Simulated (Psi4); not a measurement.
# C2F3 (trifluorovinyl radical): a chain of runs, part 2 of 2

Psi4 1.11. Earlier steps stand in the parts before.

## 5. The distorted shape: a single-point energy at UBP86/def2-SVP (density fitting) (run 10)

Input file job.in:

```
memory 1600 mb

molecule m {
  0 2
  F      1.02763307    -6.29704933     5.23555048
  C      0.89387825    -4.27067711     3.86481874
  C     -0.30314986    -3.87568655     1.73146912
  F     -1.66775889    -5.57328422     0.52682541
  F     -0.20700060     2.64040093    -1.83855234
  units bohr
  symmetry c1
}

set basis def2-SVP
set reference uks
set d_convergence 1e-06
set maxiter 100
set soscf true
set soscf_start_convergence 0.001

set reference uhf
set stability_analysis follow
set max_attempts 5
energy('scf')
set reference uks
set stability_analysis none
set guess read
set guess_mix false

e, wfn = energy('bp86', return_wfn=True)
```

The run is started by

```console
$ psi4 job.in job.out -n 1
```

job.out:

```text
Psi4 1.11 release

   => Loading Basis Set <=

    Name: DEF2-SVP
    Role: ORBITAL
    Keyword: BASIS

         ---------------------------------------------------------
                                   SCF
                              UHF Reference
                        1 Threads,   1525 MiB Core
         ---------------------------------------------------------

  ==> Geometry <==

    Molecular point group: c1
    Full point group: C1

    Geometry (in Bohr), charge = 0, multiplicity = 2:

       Center              X                  Y                   Z               Mass
    ------------   -----------------  -----------------  -----------------  -----------------
         F            1.138816294710    -2.925117252469     3.486041626850    18.998403162730
         C            1.005061474710    -0.898745032469     2.115309886850    12.000000000000
         C           -0.191966635290    -0.503754472469    -0.018039733150    12.000000000000
         F           -1.556575665290    -2.201352142469    -1.222683443150    18.998403162730
         F           -0.095817375290     6.012333007531    -3.588061193150    18.998403162730

  Running in c1 symmetry.

  Rotational constants: A =      0.26962  B =      0.04388  C =      0.03774 [cm^-1]
  Rotational constants: A =   8083.14523  B =   1315.58091  C =   1131.43328 [MHz]
  Nuclear repulsion =  127.077514938773049

  Charge       = 0
  Multiplicity = 2
  Electrons    = 39
  Nalpha       = 20
  Nbeta        = 19

  ==> Algorithm <==

  SCF Algorithm Type is DF.
  DIIS enabled.
  MOM disabled.
  Fractional occupation disabled.
  Guess Type is SAD.
  Energy threshold   = 1.00e-06
  Density threshold  = 1.00e-06
  Integral threshold = 1.00e-12

  ==> Primary Basis <==

  Basis Set: DEF2-SVP
    Blend: DEF2-SVP
    Number of shells: 30
    Number of basis functions: 70
    Number of Cartesian functions: 75
    Spherical Harmonics?: true
    Max angular momentum: 2

   => Loading Basis Set <=

    Name: (DEF2-SVP AUX)
    Role: JKFIT
    Keyword: DF_BASIS_SCF

  ==> Integral Setup <==

  DFHelper Memory: AOs need 0.014 GiB; user supplied 1.118 GiB.
  SCF_SUBTYPE=INCORE selected. In-core MEM_DF algorithm will be used.
  Using in-core AOs.

  ==> MemDFJK: Density-Fitted J/K Matrices <==

    J tasked:                   Yes
    K tasked:                   Yes
    wK tasked:                   No
    Memory [MiB]:              1144
    Algorithm:                 Core
    Schwarz Cutoff:           1E-12
    Mask sparsity (%):      16.4082
    Fitting Condition:        1E-10

   => Auxiliary Basis Set <=

  Basis Set: (DEF2-SVP AUX)
    Blend: DEF2-UNIVERSAL-JKFIT
    Number of shells: 125
    Number of basis functions: 381
    Number of Cartesian functions: 457
    Spherical Harmonics?: true
    Max angular momentum: 4

  Minimum eigenvalue in the overlap matrix is 3.2500438434E-03.
  Reciprocal condition number of the overlap matrix is 8.4097010634E-04.
    Using symmetric orthogonalization.

  ==> Pre-Iterations <==

  SCF Guess: Superposition of Atomic Densities via on-the-fly atomic UHF (no occupation information).

   -------------------------
    Irrep   Nso     Nmo
   -------------------------
     A         70      70
   -------------------------
    Total      70      70
   -------------------------

  ==> Iterations <==

                           Total Energy        Delta E     RMS |[F,P]|

   @DF-UHF iter SAD:  -372.16411312381325   -3.72164e+02   0.00000e+00
   @DF-UHF iter   1:  -372.98797122895496   -8.23858e-01   9.08683e-03 ADIIS/DIIS
   @DF-UHF iter   2:  -364.02784795484496    8.96012e+00   3.17220e-02 ADIIS/DIIS
   @DF-UHF iter   3:  -373.10983865858668   -9.08199e+00   4.41394e-03 ADIIS/DIIS
   @DF-UHF iter   4:  -373.13589980287736   -2.60611e-02   2.59419e-03 ADIIS/DIIS
   @DF-UHF iter   5:  -373.34656276459742   -2.10663e-01   7.77514e-03 ADIIS/DIIS
   @DF-UHF iter   6:  -373.40131285284360   -5.47501e-02   5.99215e-03 ADIIS/DIIS
   @DF-UHF iter   7:  -373.41257880174174   -1.12659e-02   5.56085e-03 ADIIS/DIIS
   @DF-UHF iter   8:  -373.41099277436172    1.58603e-03   5.66262e-03 ADIIS/DIIS
   @DF-UHF iter   9:  -373.41711175592707   -6.11898e-03   5.35251e-03 ADIIS/DIIS
   @DF-UHF iter  10:  -373.41702624364734    8.55123e-05   5.34957e-03 ADIIS/DIIS
   @DF-UHF iter  11:  -373.41907485547267   -2.04861e-03   5.24462e-03 ADIIS/DIIS
   @DF-UHF iter  12:  -373.44164254499094   -2.25677e-02   4.03259e-03 ADIIS/DIIS
   @DF-UHF iter  13:  -373.47242013293061   -3.07776e-02   1.15643e-03 ADIIS/DIIS
   @DF-UHF iter  14:  -373.47477777774179   -2.35764e-03   4.27140e-04 ADIIS/DIIS
   @DF-UHF iter  15:  -373.47513089818045   -3.53120e-04   2.66674e-05 SOSCF, nmicro=5
   @DF-UHF iter  16:  -373.47513448665006   -3.58847e-06   1.21098e-06 SOSCF, nmicro=5
   @DF-UHF iter  17:  -373.47513451009382   -2.34438e-08   1.46003e-06 SOSCF, nmicro=5
   @DF-UHF iter  18:  -373.47513452189304   -1.17992e-08   6.57454e-07 SOSCF, nmicro=conv
  Energy and wave function converged.

    Negative totally symmetric eigenvalue detected: -0.000013
    Wavefunction unstable!
    Lowest UHF->UHF stability eigenvalues:
       A -0.000013

    Rotating orbitals by 0.5 * pi / 2 radians along unstable eigenvector.
    Running SCF again with the rotated orbitals.
   @DF-UHF iter  19:  -373.44138703737974   -3.73441e+02   5.12139e-03 SOSCF, nmicro=4
   @DF-UHF iter  20:  -373.47514705138133   -3.37600e-02   3.15853e-05 DIIS
   @DF-UHF iter  21:  -373.47514846731315   -1.41593e-06   7.17970e-06 SOSCF, nmicro=5
   @DF-UHF iter  22:  -373.47514858575380   -1.18441e-07   4.13442e-07 SOSCF, nmicro=conv
    Wavefunction stable under totally symmetric rotations.
    Lowest totally symmetric eigenvalue: 0.000016
    Lowest UHF->UHF stability eigenvalues:
       A 0.000016

    Stability analysis over.

  ==> Post-Iterations <==

   @Spin Contamination Metric:   1.011611140E+00
   @S^2 Expected:                7.500000000E-01
   @S^2 Observed:                1.761611140E+00
   @S   Expected:                5.000000000E-01
   @S   Observed:                5.000000000E-01

    Orbital Energies [Eh]
    ---------------------

    Alpha Occupied:

       1A    -26.359605     2A    -26.349398     3A    -26.347609
       4A    -11.388601     5A    -11.386124     6A     -1.677429
       7A     -1.657796     8A     -1.445131     9A     -1.095343
      10A     -0.881661    11A     -0.818280    12A     -0.782979
      13A     -0.757678    14A     -0.740813    15A     -0.730218
      16A     -0.677419    17A     -0.677304    18A     -0.530751
      19A     -0.490162    20A     -0.426767

    Alpha Virtual:

      21A      0.078938    22A      0.150459    23A      0.236219
      24A      0.463575    25A      0.494441    26A      0.529053
      27A      0.604070    28A      0.607881    29A      0.626742
      30A      0.670502    31A      0.741678    32A      0.768585
      33A      1.000915    34A      1.324959    35A      1.369743
      36A      1.405790    37A      1.408525    38A      1.429767
      39A      1.436210    40A      1.475053    41A      1.520942
      42A      1.537164    43A      1.601642    44A      1.632973
      45A      1.745698    46A      1.788961    47A      1.982450
      48A      2.031995    49A      2.067284    50A      2.118944
      51A      2.191367    52A      2.250047    53A      2.540441
      54A      2.791042    55A      2.883115    56A      3.400609
      57A      3.406190    58A      3.419567    59A      3.419640
      60A      3.422013    61A      3.431816    62A      3.462295
      63A      3.462404    64A      3.478484    65A      3.649759
      66A      3.682791    67A      3.784088    68A      3.893087
      69A      4.181907    70A      4.345310

    Beta Occupied:

       1A    -26.397139     2A    -26.351912     3A    -26.340901
       4A    -11.355707     5A    -11.353201     6A     -1.654450
       7A     -1.636548     8A     -1.633541     9A     -1.009245
      10A     -0.837977    11A     -0.834556    12A     -0.777455
      13A     -0.749970    14A     -0.728205    15A     -0.728162
      16A     -0.722634    17A     -0.707003    18A     -0.687064
      19A     -0.387299

    Beta Virtual:

      20A      0.041583    21A      0.096042    22A      0.215257
      23A      0.275223    24A      0.506776    25A      0.575898
      26A      0.585282    27A      0.644198    28A      0.673416
      29A      0.686648    30A      0.709196    31A      0.764640
      32A      0.840426    33A      1.057512    34A      1.273020
      35A      1.313361    36A      1.381183    37A      1.383003
      38A      1.387046    39A      1.442015    40A      1.442556
      41A      1.521699    42A      1.529223    43A      1.621937
      44A      1.701784    45A      1.821167    46A      1.829414
      47A      2.004285    48A      2.049781    49A      2.121673
      50A      2.162033    51A      2.235449    52A      2.306524
      53A      2.578875    54A      2.820453    55A      2.948336
      56A      3.308130    57A      3.330937    58A      3.331044
      59A      3.403844    60A      3.403916    61A      3.410964
      62A      3.416750    63A      3.433316    64A      3.443247
      65A      3.656802    66A      3.707142    67A      3.794715
      68A      3.919026    69A      4.193361    70A      4.361759

    Final Occupation by Irrep:
              A
    DOCC [    19 ]
    SOCC [     1 ]
    NA   [    20 ]
    NB   [    19 ]

  @DF-UHF Final Energy:  -373.47514858575380

   => Energetics <=

    Nuclear Repulsion Energy =            127.0775149387730494
    One-Electron Energy =                -770.9912904984158786
    Two-Electron Energy =                 270.4386269738889723
    Total Energy =                       -373.4751485857538000

  UHF NO Occupations:
  HONO-2 :   18  A 1.9982835
  HONO-1 :   19  A 1.0000659
  HONO-0 :   20  A 1.0000000
  LUNO+0 :   21  A 0.9999341
  LUNO+1 :   22  A 0.0017165
  LUNO+2 :   23  A 0.0013450
  LUNO+3 :   24  A 0.0009563

Computation Completed

Properties will be evaluated at   0.000000,   0.000000,   0.000000 [a0]

Properties computed using the SCF density matrix

 Multipole Moments:

 ------------------------------------------------------------------------------------
     Multipole            Electronic (a.u.)      Nuclear  (a.u.)        Total (a.u.)
 ------------------------------------------------------------------------------------

 L = 1.  Multiply by 2.5417464519 to convert [e a0] to [Debye]
 Dipole X            :         -0.1146753            0.2563783            0.1417030
 Dipole Y            :          0.8143738           -0.4422245            0.3721493
 Dipole Z            :         -0.6480965            0.6612938            0.0131973
 Magnitude           :                                                    0.3984332

 ------------------------------------------------------------------------------------

	total time  =          6 seconds =       0.10 minutes

   => Loading Basis Set <=

    Name: DEF2-SVP
    Role: ORBITAL
    Keyword: BASIS

         ---------------------------------------------------------
                                   SCF
                              UKS Reference
                        1 Threads,   1525 MiB Core
         ---------------------------------------------------------

  ==> Geometry <==

    Molecular point group: c1
    Full point group: C1

    Geometry (in Bohr), charge = 0, multiplicity = 2:

       Center              X                  Y                   Z               Mass
    ------------   -----------------  -----------------  -----------------  -----------------
         F            1.138816294710    -2.925117252469     3.486041626850    18.998403162730
         C            1.005061474710    -0.898745032469     2.115309886850    12.000000000000
         C           -0.191966635290    -0.503754472469    -0.018039733150    12.000000000000
         F           -1.556575665290    -2.201352142469    -1.222683443150    18.998403162730
         F           -0.095817375290     6.012333007531    -3.588061193150    18.998403162730

  Running in c1 symmetry.

  Rotational constants: A =      0.26962  B =      0.04388  C =      0.03774 [cm^-1]
  Rotational constants: A =   8083.14523  B =   1315.58091  C =   1131.43328 [MHz]
  Nuclear repulsion =  127.077514938773049

  Charge       = 0
  Multiplicity = 2
  Electrons    = 39
  Nalpha       = 20
  Nbeta        = 19

  ==> Algorithm <==

  SCF Algorithm Type is DF.
  DIIS enabled.
  MOM disabled.
  Fractional occupation disabled.
  Guess Type is READ.
  Energy threshold   = 1.00e-06
  Density threshold  = 1.00e-06
  Integral threshold = 1.00e-12

  ==> Primary Basis <==

  Basis Set: DEF2-SVP
    Blend: DEF2-SVP
    Number of shells: 30
    Number of basis functions: 70
    Number of Cartesian functions: 75
    Spherical Harmonics?: true
    Max angular momentum: 2

  ==> DFT Potential <==

   => LibXC <=

    Version 7.1.2

   => Composite Functional: BP86 <=

    BP86 GGA Exchange-Correlation Functional

    Deriv               =              1
    GGA                 =           TRUE
    Meta                =          FALSE

    Exchange Hybrid     =          FALSE
    MP2 Hybrid          =          FALSE

   => Exchange Functionals <=

    1.0000     XC_GGA_X_B88

   => Correlation Functionals <=

    1.0000     XC_GGA_C_P86

   => LibXC Density Thresholds  <==

    XC_GGA_C_P86:  1.00E-15
    XC_GGA_X_B88:  1.00E-15

   => Molecular Quadrature <=

    Radial Scheme          =       TREUTLER
    Pruning Scheme         =           NONE
    Nuclear Scheme         =       TREUTLER

    Blocking Scheme        =         OCTREE
    BS radius alpha        =              1
    Pruning alpha          =              1
    Radial Points          =             75
    Spherical Points       =            302
    Total Points           =         108747
    Total Blocks           =            896
    Max Points             =            256
    Max Functions          =             67
    Weights Tolerance      =       1.00E-15

   => Loading Basis Set <=

    Name: (DEF2-SVP AUX)
    Role: JKFIT
    Keyword: DF_BASIS_SCF

   => Loading Basis Set <=

    Name: DEF2-SVP
    Role: ORBITAL
    Keyword: BASIS

  Reading orbitals from file scr/job.m.9308.180.npy, no projection.

  ==> Integral Setup <==

  DFHelper Memory: AOs need 0.014 GiB; user supplied 0.972 GiB.
  SCF_SUBTYPE=INCORE selected. In-core MEM_DF algorithm will be used.
  Using in-core AOs.

  ==> MemDFJK: Density-Fitted J/K Matrices <==

    J tasked:                   Yes
    K tasked:                    No
    wK tasked:                   No
    Memory [MiB]:               995
    Algorithm:                 Core
    Schwarz Cutoff:           1E-12
    Mask sparsity (%):      16.4082
    Fitting Condition:        1E-10

   => Auxiliary Basis Set <=

  Basis Set: (DEF2-SVP AUX)
    Blend: DEF2-UNIVERSAL-JKFIT
    Number of shells: 125
    Number of basis functions: 381
    Number of Cartesian functions: 457
    Spherical Harmonics?: true
    Max angular momentum: 4

  Cached 100.0% of DFT collocation blocks in 0.145 [GiB].

  Minimum eigenvalue in the overlap matrix is 3.2500438434E-03.
  Reciprocal condition number of the overlap matrix is 8.4097010634E-04.
    Using symmetric orthogonalization.

  ==> Pre-Iterations <==

  SCF Guess: Orbitals guess was supplied from a previous computation.

   -------------------------------------------------------
    Irrep   Nso     Nmo     Nalpha   Nbeta   Ndocc  Nsocc
   -------------------------------------------------------
     A         70      70      20      19      19       1
   -------------------------------------------------------
    Total      70      70      20      19      19       1
   -------------------------------------------------------

  ==> Iterations <==

                           Total Energy        Delta E     RMS |[F,P]|

   @DF-UKS iter   0:  -375.05228425561751   -3.75052e+02   3.95239e-03
   @DF-UKS iter   1:  -374.69717890195898    3.55105e-01   9.92364e-03 ADIIS/DIIS
   @DF-UKS iter   2:  -360.33283900400869    1.43643e+01   3.63802e-02 ADIIS/DIIS
   @DF-UKS iter   3:  -374.60270476327725   -1.42699e+01   1.11948e-02 ADIIS/DIIS
   @DF-UKS iter   4:  -372.68972975369775    1.91298e+00   1.87679e-02 ADIIS/DIIS
   @DF-UKS iter   5:  -375.07419887802843   -2.38447e+00   2.39218e-03 ADIIS/DIIS
   @DF-UKS iter   6:  -375.08513297854267   -1.09341e-02   1.70808e-03 ADIIS/DIIS
   @DF-UKS iter   7:  -375.08633033706730   -1.19736e-03   1.51983e-03 ADIIS/DIIS
   @DF-UKS iter   8:  -375.08683441560942   -5.04079e-04   1.41826e-03 ADIIS/DIIS
   @DF-UKS iter   9:  -375.08769562553505   -8.61210e-04   1.25155e-03 ADIIS/DIIS
[... 81 lines of further cycles ...]
   @DF-UKS iter  91:  -374.75224131236718   -2.59178e-03   8.29360e-03 ADIIS/DIIS
   @DF-UKS iter  92:  -374.72556200069562    2.66793e-02   8.72669e-03 ADIIS/DIIS
   @DF-UKS iter  93:  -374.73857614061615   -1.30141e-02   8.63253e-03 ADIIS/DIIS
   @DF-UKS iter  94:  -374.76295012296259   -2.43740e-02   7.90272e-03 ADIIS/DIIS
   @DF-UKS iter  95:  -372.77578904236941    1.98716e+00   1.73668e-02 ADIIS/DIIS
   @DF-UKS iter  96:  -372.81311788474494   -3.73288e-02   1.75061e-02 ADIIS/DIIS
   @DF-UKS iter  97:  -374.38886638894235   -1.57575e+00   1.00756e-02 ADIIS/DIIS
   @DF-UKS iter  98:  -374.37675776006324    1.21086e-02   1.01981e-02 ADIIS/DIIS
   @DF-UKS iter  99:  -374.38827474797279   -1.15170e-02   1.00185e-02 ADIIS/DIIS
   @DF-UKS iter 100:  -374.39700794747625   -8.73320e-03   9.82010e-03 ADIIS/DIIS

PsiException: Could not converge SCF iterations in 100 iterations.

  Failed to converge.

psi4.driver.p4util.exceptions.SCFConvergenceError: Could not converge SCF iterations in 100 iterations.

Printing out the relevant lines from the Psithon --> Python processed input file:
    energy('scf')
    core.set_global_option("REFERENCE", "uks")
    core.set_global_option("STABILITY_ANALYSIS", "none")
    core.set_global_option("GUESS", "read")
    core.set_global_option("GUESS_MIX", "false")
--> e, wfn = energy('bp86', return_wfn=True)

!-------------------------------------------------------!
!                                                       !
!  Could not converge SCF iterations in 100 iterations. !
!                                                       !
!-------------------------------------------------------!

    Psi4 run time: 0:00:34.34
```

It took 36 s on 1 thread of AMD EPYC 7R43 (Zen 3), shared host; peak memory 0.36 GiB.

The iterations ended before the threshold was met.

## 6. Overview of the runs

```csv
run,iteration cap,start,partner,energy (Eh),dipole moment (D),HOMO energy (eV),LUMO energy (eV),wall time
1,–,–,base,-375.307316,0.26,-6.06,-4.52,7.2 s
2,–,stable UHF solution,C3–F5 1.11 Å,-375.247666,0.91,-5.38,-4.11,9 s
3,–,stable UHF solution,C3–F5 1.51 Å,-375.290564,1.14,-6.53,-4.85,9 s
4,–,stable UHF solution,C3–F5 1.70 Å,-375.253944,1.86,-6.86,-5.15,9.6 s
5,–,stable UHF solution,C3–F5 1.97 Å,-375.203863,2.64,-7.14,-5.60,11 s
6,–,stable UHF solution,C3–F5 2.36 Å,-375.146584,3.29,-7.18,-6.37,12 s
7,–,stable UHF solution,C3–F5 2.88 Å,-375.114265,2.86,-7.33,-6.88,13 s
8,–,stable UHF solution,C3–F5 3.93 Å,not converged,–,–,–,35 s
9,150,stable UHF solution,C3–F5 3.93 Å,not converged,–,–,–,54 s
10,100,stable UHF solution,C3–F5 3.93 Å,not converged,–,–,–,36 s
```

## 7. Outcome

What follows sums up all 2 parts.

| quantity | value |
| --- | --- |
| distorted shape, run 7: total energy | -375.11427 Eh |
| distorted shape, run 7: dipole moment | 2.86 D |
| distorted shape, run 7: HOMO energy (highest over α and β) | -7.33 eV |
| distorted shape, run 7: LUMO energy (lowest over α and β) | -6.88 eV |
| distorted shape, run 7: ⟨S²⟩ | 1.347 |
| energy change with the C3–F5 bond stretched from 1.311 to 1.704 Å | 1.452 eV |
| energy change with the C3–F5 bond stretched from 1.311 to 1.966 Å | 2.815 eV |
| energy change with the C3–F5 bond stretched from 1.311 to 2.883 Å | 5.253 eV |
| energy change with the C3–F5 bond shortened from 1.311 to 1.114 Å | 1.623 eV |
| energy change with the C3–F5 bond stretched from 1.311 to 2.359 Å | 4.374 eV |
| energy change with the C3–F5 bond stretched from 1.311 to 1.507 Å | 0.456 eV |

What this shows: With the C3–F5 bond stretched from 1.311 to 1.704 Å the energy rises by 1.45 eV (140 kJ/mol). The first shape isn't relaxed at this level, so the change isn't measured from a minimum. With the C3–F5 bond stretched from 1.311 to 1.966 Å the energy rises by 2.82 eV (272 kJ/mol). With the C3–F5 bond stretched from 1.311 to 2.883 Å the energy rises by 5.25 eV (121 kcal/mol). With the C3–F5 bond shortened from 1.311 to 1.114 Å the energy rises by 1.62 eV (37 kcal/mol). With the C3–F5 bond stretched from 1.311 to 2.359 Å the energy rises by 4.37 eV (422 kJ/mol). With the C3–F5 bond stretched from 1.311 to 1.507 Å the energy rises by 0.46 eV (10.5 kcal/mol). The lowest energy is that of run 1; the highest lies 5.253 eV above it. Spin contamination of the reference: run 7 ⟨S²⟩ = 1.35, run 6 ⟨S²⟩ = 0.88. All runs together took 3.3 min, the longest 54 s. 3 of the 10 runs did not end normally.
